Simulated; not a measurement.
System: CH3Cl2Si (charge 0, doublet). It need not be the lowest isomer of its formula. 
Structure (B3LYP-D3(BJ)/def2-TZVP minimum search):
```xyz
7

Si    -0.2186    -0.2263     0.4944
C     -2.0267    -0.2278     0.2600
Cl     0.6878    -1.3576    -0.9726
Cl     0.5023     1.6977     0.3466
H      0.1835    -0.7729     1.7979
H     -2.4983     0.2507    -0.5902
H     -2.6968    -0.7245     0.9520
```
Charge 0, spin multiplicity 2.


Quantity: enthalpy of formation at 298 K (from the atomisation energy, B3LYP-D3(BJ)/def2-TZVP harmonic zero-point and thermal terms from the program, and the atoms' enthalpies of formation in the G2/97 table, which holds older values for B and Si; no spin-orbit terms, and no core term in the frozen-core levels), in kcal/mol. Correlated levels leave the core frozen unless marked. Open shells are spin-unrestricted. No spin-orbit coupling. No relativistic terms. The coupled-cluster limit lacks core correlation, which all-electron functionals hold. CBS(X,Y): correlation extrapolated as X^-3; Hartree-Fock from the larger set. [CCSD(T)-MP2]/basis is that difference in the basis named.

```csv
level,program,enthalpy of formation at 298 K (kcal/mol)
HF/aug-cc-pV(T+d)Z,unnamed code,83.1
HF/aug-cc-pV(Q+d)Z,unnamed code,81.9
r2SCAN-D3(BJ)/def2-TZVPD,unnamed code + dftd3,-52.6
B97M-V/def2-TZVPD,unnamed code,-51.8
```

**Question.** Predict the RI-MP2/CBS(aug-cc-pV(T+d)Z,aug-cc-pV(Q+d)Z)+[CCSD(T)-MP2]/aug-cc-pV(T+d)Z result.

**Answer.** -46.3 kcal/mol
